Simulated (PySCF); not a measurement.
PySCF input (HF/def2-TZVPD):

```python
from pyscf import gto, scf, dft

mol = gto.M(
    atom='''
    Ba    0.00000000    0.00000000    0.00000000
    ''',
    basis='def2-tzvpd',
    ecp='def2-tzvp',
    charge=0,
    spin=0,
    verbose=4,
)

mf = scf.RHF(mol).density_fit(auxbasis='def2-universal-jkfit')
mf.conv_tol = 1e-9
mf.max_cycle = 100
mf.max_memory = 1500
mf.kernel()
if not mf.converged:
    mf = mf.newton()
    mf.kernel(mf.make_rdm1())
mf.analyze()
```

Output:

```
PySCF version 2.14.0

[INPUT] verbose = 4
[INPUT] num. atoms = 1
[INPUT] num. electrons = 10
[INPUT] charge = 0
[INPUT] spin (= nelec alpha-beta = 2S) = 0
[INPUT] symmetry False subgroup None
[INPUT] Mole.unit = angstrom
[INPUT] Symbol           X                Y                Z      unit          X                Y                Z       unit  Magmom
[INPUT]  1 Ba     0.000000000000   0.000000000000   0.000000000000 AA    0.000000000000   0.000000000000   0.000000000000 Bohr   0.0

nuclear repulsion = 0
number of shells = 14
number of NR pGTOs = 60
number of NR cGTOs = 40
basis = def2-tzvpd
ecp = def2-tzvp

******** <class 'pyscf.df.df_jk.DFRHF'> ********
method = DFRHF
initial guess = minao
damping factor = 0
level_shift factor = 0
DIIS = <class 'pyscf.scf.diis.CDIIS'>
diis_start_cycle = 1
diis_space = 8
diis_damp = 0
SCF conv_tol = 1e-09
SCF conv_tol_grad = None
SCF max_cycles = 100
direct_scf = False
Set gradient conv threshold to 3.16228e-05
Initial guess from minao.
******** <class 'pyscf.df.df.DF'> ********
auxbasis = def2-universal-jkfit
init E= -19.9252002891773
  HOMO = -0.268483138954267  LUMO = -0.0716115020019021  gap/eV = 5.35715
cycle= 1 E= -25.0882207365524  delta_E= -5.16  |g|= 0.316  |ddm|= 6.06
  HOMO = -0.155308843469222  LUMO = 0.0197868397029565  gap/eV = 4.76460
cycle= 2 E= -25.0946867211394  delta_E= -0.00647  |g|= 0.0142  |ddm|= 0.71
  HOMO = -0.161118272669429  LUMO = 0.0165341486883218  gap/eV = 4.83417
cycle= 3 E= -25.0948729207274  delta_E= -0.000186  |g|= 0.00324  |ddm|= 0.197
  HOMO = -0.162174261046604  LUMO = 0.0155147009233111  gap/eV = 4.83516
cycle= 4 E= -25.0948972357636  delta_E= -2.43e-05  |g|= 0.000841  |ddm|= 0.0788
  HOMO = -0.162487977387601  LUMO = 0.0151825852816577  gap/eV = 4.83466
cycle= 5 E= -25.0948988536476  delta_E= -1.62e-06  |g|= 5.22e-05  |ddm|= 0.025
  HOMO = -0.162477901090277  LUMO = 0.0151850239780836  gap/eV = 4.83445
cycle= 6 E= -25.094898854777  delta_E= -1.13e-09  |g|= 2.65e-06  |ddm|= 0.000351
  HOMO = -0.16247786871444  LUMO = 0.0151853734567344  gap/eV = 4.83446
cycle= 7 E= -25.094898854782  delta_E= -4.96e-12  |g|= 1.02e-07  |ddm|= 4.28e-05
  HOMO = -0.162477801266413  LUMO = 0.0151853817693853  gap/eV = 4.83446
Extra cycle  E= -25.094898854782  delta_E= 3.91e-14  |g|= 2.84e-08  |ddm|= 2.11e-06
converged SCF energy = -25.094898854782
**** SCF Summaries ****
Total Energy =                         -25.094898854781956
Nuclear Repulsion Energy =               0.000000000000000
One-electron Energy =                  -41.130630009134812
Two-electron Energy =                   16.035731154352856
Two-electron Coulomb Energy =           19.216379952058308
DFT Exchange-Correlation Energy =       -3.180648797705452
HOMO-LUMO gap [eV] =                     4.834461455129016
**** MO energy ****
MO #1   energy= -1.63175105117554  occ= 2
MO #2   energy= -0.911785047055639 occ= 2
MO #3   energy= -0.911785047055639 occ= 2
MO #4   energy= -0.911785047055637 occ= 2
MO #5   energy= -0.162477801266413 occ= 2
MO #6   energy= 0.0151853817693853 occ= 0
MO #7   energy= 0.0151853817693862 occ= 0
MO #8   energy= 0.0151853817693906 occ= 0
MO #9   energy= 0.0564666324995321 occ= 0
MO #10  energy= 0.0564666324995333 occ= 0
MO #11  energy= 0.0564666324995335 occ= 0
MO #12  energy= 0.0564666324995356 occ= 0
MO #13  energy= 0.0564666324995357 occ= 0
MO #14  energy= 0.0921980626764657 occ= 0
MO #15  energy= 0.0930358702622869 occ= 0
MO #16  energy= 0.0930358702622911 occ= 0
MO #17  energy= 0.0930358702622981 occ= 0
MO #18  energy= 0.165168813023564  occ= 0
MO #19  energy= 0.165168813023568  occ= 0
MO #20  energy= 0.165168813023572  occ= 0
MO #21  energy= 0.165168813023575  occ= 0
MO #22  energy= 0.165168813023581  occ= 0
MO #23  energy= 0.695335084993048  occ= 0
MO #24  energy= 0.69533508499305   occ= 0
MO #25  energy= 0.695335084993078  occ= 0
MO #26  energy= 0.695335084993093  occ= 0
MO #27  energy= 0.695335084993094  occ= 0
MO #28  energy= 0.808526490737544  occ= 0
MO #29  energy= 1.18674877171243   occ= 0
MO #30  energy= 1.18674877171245   occ= 0
MO #31  energy= 1.18674877171245   occ= 0
MO #32  energy= 1.18674877171245   occ= 0
MO #33  energy= 1.18674877171245   occ= 0
MO #34  energy= 1.18674877171245   occ= 0
MO #35  energy= 1.18674877171246   occ= 0
MO #36  energy= 5.39445284806226   occ= 0
MO #37  energy= 5.39445284806227   occ= 0
MO #38  energy= 5.39445284806231   occ= 0
MO #39  energy= 26.0670893831586   occ= 0
MO #40  energy= 256.577809243285   occ= 0
 ** Mulliken pop on meta-lowdin orthogonal AOs  **
 ** Mulliken pop  **
pop of  0 Ba 5s           1.87875
pop of  0 Ba 6s           1.98714
pop of  0 Ba 7s           0.02676
pop of  0 Ba 8s           0.02903
pop of  0 Ba 9s           0.00736
pop of  0 Ba 10s          0.07096
pop of  0 Ba 5px          0.00695
pop of  0 Ba 5py          0.00695
pop of  0 Ba 5pz          0.00695
pop of  0 Ba 6px          0.77491
pop of  0 Ba 6py          0.77491
pop of  0 Ba 6pz          0.77491
pop of  0 Ba 7px          1.21538
pop of  0 Ba 7py          1.21538
pop of  0 Ba 7pz          1.21538
pop of  0 Ba 8px          0.00275
pop of  0 Ba 8py          0.00275
pop of  0 Ba 8pz          0.00275
pop of  0 Ba 5dxy         0.00000
pop of  0 Ba 5dyz         0.00000
pop of  0 Ba 5dz^2        0.00000
pop of  0 Ba 5dxz         0.00000
pop of  0 Ba 5dx2-y2      0.00000
pop of  0 Ba 6dxy         0.00000
pop of  0 Ba 6dyz         0.00000
pop of  0 Ba 6dz^2        0.00000
pop of  0 Ba 6dxz         0.00000
pop of  0 Ba 6dx2-y2      0.00000
pop of  0 Ba 7dxy         0.00000
pop of  0 Ba 7dyz         0.00000
pop of  0 Ba 7dz^2        0.00000
pop of  0 Ba 7dxz         0.00000
pop of  0 Ba 7dx2-y2      0.00000
pop of  0 Ba 4f-3         0.00000
pop of  0 Ba 4f-2         0.00000
pop of  0 Ba 4f-1         0.00000
pop of  0 Ba 4f+0         0.00000
pop of  0 Ba 4f+1         0.00000
pop of  0 Ba 4f+2         0.00000
pop of  0 Ba 4f+3         0.00000
 ** Mulliken atomic charges  **
charge of    0Ba =      0.00000
Dipole moment(X, Y, Z, Debye):  0.00000, -0.00000,  0.00000
```
